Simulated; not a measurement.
**C4H10S (2-methyl-2-propanethiol): BCCD(T)/6-31G(d) (spherical functions)**

What is the energy change on altering one bond length of C4H10S (2-methyl-2-propanethiol) at BCCD(T)/6-31G* (spherical functions)? 

Program for the calculation: unnamed code.

54 further runs of the same task are left out: 54 set aside as unsound or not needed. Runs told in other sessions of the task aren't counted.

### Step 1. Starting point

C4H10S has 15 atoms, charge 0, and is taken as a singlet. SMILES: `CC(C)(C)S`. Geometry: relaxed at PBE0-D4/def2-TZVP. This is one conformer, not always the lowest.

Bond lengths: C1–C2 1.521 Å, C2–C3 1.524 Å, C2–C4 1.521 Å, C2–S5 1.836 Å, C1–H6 1.091 Å, C1–H7 1.093 Å, C1–H8 1.095 Å, C3–H9 1.092 Å, C3–H10 1.092 Å, C3–H11 1.093 Å, C4–H12 1.095 Å, C4–H13 1.091 Å, C4–H14 1.093 Å, S5–H15 1.343 Å. Some angles: C1–C2–C3 110.4°, C1–C2–C4 110.7°, C1–C2–S5 110.1°, C3–C2–C4 110.4°, C3–C2–S5 105.1°, C4–C2–S5 110.1°, C2–C1–H6 111.0°, C2–C1–H7 111.2°, C2–C1–H8 110.0°, C2–C3–H9 111.2°.

### Step 2. A single-point energy at BCCD(T)/6-31G(d) (spherical functions)

File job.yaml:

```yaml
crystal:
  periodic: [false, false, false]
  atoms:
    - {symbol: C, position_ang: [-1.294560, 0.271770, 0.558460]}
    - {symbol: C, position_ang: [0.117550, 0.180400, -0.000410]}
    - {symbol: C, position_ang: [1.065180, -0.394480, 1.045110]}
    - {symbol: C, position_ang: [0.142770, -0.669650, -1.261950]}
    - {symbol: S, position_ang: [0.763880, 1.861190, -0.359340]}
    - {symbol: H, position_ang: [-1.320920, 0.889740, 1.457310]}
    - {symbol: H, position_ang: [-1.980960, 0.705210, -0.172720]}
    - {symbol: H, position_ang: [-1.662210, -0.728010, 0.812930]}
    - {symbol: H, position_ang: [1.069950, 0.214040, 1.952100]}
    - {symbol: H, position_ang: [2.086870, -0.453240, 0.663460]}
    - {symbol: H, position_ang: [0.743520, -1.404280, 1.314200]}
    - {symbol: H, position_ang: [-0.201170, -1.684750, -1.036700]}
    - {symbol: H, position_ang: [1.151250, -0.729060, -1.674200]}
    - {symbol: H, position_ang: [-0.514930, -0.255640, -2.029860]}
    - {symbol: H, position_ang: [-0.166220, 2.196760, -1.268390]}
basis:
  gaussian:
    orbitals: 6-31G_st_-spherical.json
magnetization:
  spin_polarized: false
correlation:
  method: bccd_t
  frozen_orbitals: {C: 1, H: 0, S: 5}
accuracy: high
scf:
  omitted_lower_state_checks: [cluster_reference, increment]
```

The basis set 6-31G* is read from a file made from the Basis Set Exchange's data (not shown).

The run is started by

```sh
$ dft run job.yaml --threads 1 --pin off --max-ram 3480MiB --events-out events.jsonl --progress --plain --runs-dir runs
```

Standard output, shortened:

```text
Warning: RAYON_NUM_THREADS=1 ignored (pool sized by the plan → 1); use --threads N
Functional definition: HF
  name "HF"
[...]
2404 factors; integrals over basis functions are off by at most 3.7e-9 eV
[...]
mean field -15096.96193158 eV, -554.8031178974 hartree, gradient 1.6e-8 eV, S^2 0.000000; 0 other end points of the search recorded, 0 dependent functions left out
9 core orbitals not correlated: weight in the atoms' cores, before any rotation towards them, 1.000 or more for the frozen orbitals, at most 0.000 for the correlated occupied ones
reference -15096.96193158 eV, -554.8031178974 hartree; 16, 16 occupied and 69, 69 virtual orbitals, 2404 factors
second order -17.65985297 eV of doubles, -0.00000000 eV of singles
cycle   1  -18.81400681 eV  change    -1.2e0 eV  update   9.2e-2
[...]
cycle  19  -19.42964093 eV  change   -2.0e-9 eV  update   2.3e-9
perturbative correction -0.60096054 eV, -0.0220848926 hartree
Total energy: -15116.99253305 eV, -555.5392289242 hartree
Checks for a lower state left out: cluster_reference, increment
```

Wall time 47 s (1 thread of Arm Neoverse V1, shared host); peak memory 0.92 GiB.

### Step 3. The distorted shape at the same level

File in.yaml:

```yaml
basis:
  gaussian: {orbitals: 6-31G_st_-spherical.json}
crystal:
  periodic: [false, false, false]
  atoms:
    - {symbol: C, position_ang: [-1.805367, 0.301148, 0.749271]}
    - {symbol: C, position_ang: [-0.393257, 0.209778, 0.190401]}
    - {symbol: C, position_ang: [0.554373, -0.365102, 1.235921]}
    - {symbol: C, position_ang: [-0.368037, -0.640272, -1.071139]}
    - {symbol: S, position_ang: [0.253073, 1.890568, -0.168529]}
    - {symbol: H, position_ang: [-1.831727, 0.919118, 1.648121]}
    - {symbol: H, position_ang: [-2.491767, 0.734588, 0.018091]}
    - {symbol: H, position_ang: [-2.173017, -0.698632, 1.003741]}
    - {symbol: H, position_ang: [0.559143, 0.243418, 2.142911]}
    - {symbol: H, position_ang: [2.086870, -0.453240, 0.663460]}
    - {symbol: H, position_ang: [0.232713, -1.374902, 1.505011]}
    - {symbol: H, position_ang: [-0.711977, -1.655372, -0.845889]}
    - {symbol: H, position_ang: [0.640443, -0.699682, -1.483389]}
    - {symbol: H, position_ang: [-1.025737, -0.226262, -1.839049]}
    - {symbol: H, position_ang: [-0.677027, 2.226138, -1.077579]}
correlation: {method: bccd_t, frozen_orbitals: {C: 1, H: 0, S: 5}}
accuracy: high
scf: {omitted_lower_state_checks: [cluster_reference, increment]}
```

The basis set 6-31G* is read from a file made from the Basis Set Exchange's data (not shown).

The run is started by

```sh
$ dft run in.yaml --threads 1 --pin off --max-ram 3480MiB --events-out events.jsonl --progress --plain --runs-dir runs
```

Standard output, shortened:

```text
Warning: RAYON_NUM_THREADS=1 ignored (pool sized by the plan → 1); use --threads N
[... 2 set-up lines as earlier in the session ...]
[...]
2412 factors; integrals over basis functions are off by at most 3.7e-9 eV
[...]
mean field -15094.64234049 eV, -554.7178744969 hartree, gradient 2.7e-8 eV, S^2 0.000000; 0 other end points of the search recorded, 0 dependent functions left out
9 core orbitals not correlated: weight in the atoms' cores, before any rotation towards them, 1.000 or more for the frozen orbitals, at most 0.000 for the correlated occupied ones
reference -15094.64234049 eV, -554.7178744969 hartree; 16, 16 occupied and 69, 69 virtual orbitals, 2412 factors
second order -17.87820499 eV of doubles, -0.00000000 eV of singles
cycle   1  -19.03937584 eV  change    -1.2e0 eV  update   1.0e-1
[...]
cycle  20  -19.76632788 eV  change    1.8e-9 eV  update   2.5e-9
perturbative correction -0.65833328 eV, -0.0241933016 hartree
Total energy: -15115.06700164 eV, -555.4684669499 hartree
Checks for a lower state left out: cluster_reference, increment
```

Run time: 47 s. Hardware: 1 thread of Arm Neoverse V1, shared host; peak memory 0.92 GiB.

### Step 4. Summary of results

Level: BCCD(T)/6-31G* (spherical functions), 9 core orbitals frozen.

```
                                                          quantity          value
                                         first shape: total energy  -555.53923 Eh
          first shape: correlation energy (9 core orbitals frozen)     -736.1 mEh
                                       first shape: (T) correction     -22.08 mEh
                                     distorted shape: total energy  -555.46847 Eh
      distorted shape: correlation energy (9 core orbitals frozen)     -750.6 mEh
                                   distorted shape: (T) correction     -24.19 mEh
energy change with the C3–H10 bond stretched from 1.092 to 1.638 Å       1.926 eV
```

In words: With the C3–H10 bond stretched from 1.092 to 1.638 Å the energy rises by 1.93 eV (44 kcal/mol). The first shape isn't relaxed at this level, so the change isn't measured from a minimum. The triples (first shape) make up 3.0 % of the correlation energy. The triples (distorted shape) make up 3.2 % of the correlation energy.
